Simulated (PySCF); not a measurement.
Isomers of C3H5F, mass 60.038 u with the commonest isotopes. Method: PySCF 2.14.0, PBE0-D3(BJ)/def2-SVP geometry optimisation, gas phase. One conformer each, none proved a minimum here; rigid rotors.

Task: Order these by rotational constant C, largest first.
A. `[CH2:1]=[CH:2][CH2:3][F:4]` with C1–C2–C3–F4 0°
B. `C/C=C/F`
C. 2-fluoropropene (`C=C(C)F`)

Result: C (4962 MHz), A (4612 MHz), B (3646 MHz).

Task: Order these by rotational constant B, largest first.
A. `[CH2:1]=[CH:2][CH2:3][F:4]` with C1–C2–C3–F4 0° (allyl fluoride)
B. `C/C=C/F`
C. `C=C(C)F` (2-fluoropropene)

Result: C (9108 MHz), A (6031 MHz), B (3883 MHz).

Task: Order these by rotational constant A, largest first.
A. `C=C(C)F` (2-fluoropropene)
B. `[CH2:1]=[CH:2][CH2:3][F:4]` with C1–C2–C3–F4 0° (allyl fluoride)
C. `C(/F)=C\C`

Result: C (43498 MHz), B (17446 MHz), A (10204 MHz).

| SMILES | point group | Ia (u·Å²) | Ib (u·Å²) | Ic (u·Å²) | κ | μa (D) | μb (D) | μc (D) |
| --- | --- | --- | --- | --- | --- | --- | --- | --- |
| C=CCF | Cs | 28.97 | 83.79 | 109.57 | -0.78 | 0.60 | 1.52 | 0.00 |
| C=C(C)F | Cs | 49.53 | 55.49 | 101.85 | 0.58 | 1.00 | 1.10 | 0.00 |
| C/C=C/F | Cs | 11.62 | 130.17 | 138.63 | -0.99 | 1.51 | 0.49 | 0.00 |

Cost: 3 timed runs behind this (PBE0-D3(BJ)/def2-SVP geometry optimisation; inputs of 9 atoms) took 13 to 15 s of wall time each, on one thread of Arm Neoverse V1. The hosts were shared with other jobs, which can slow a run.
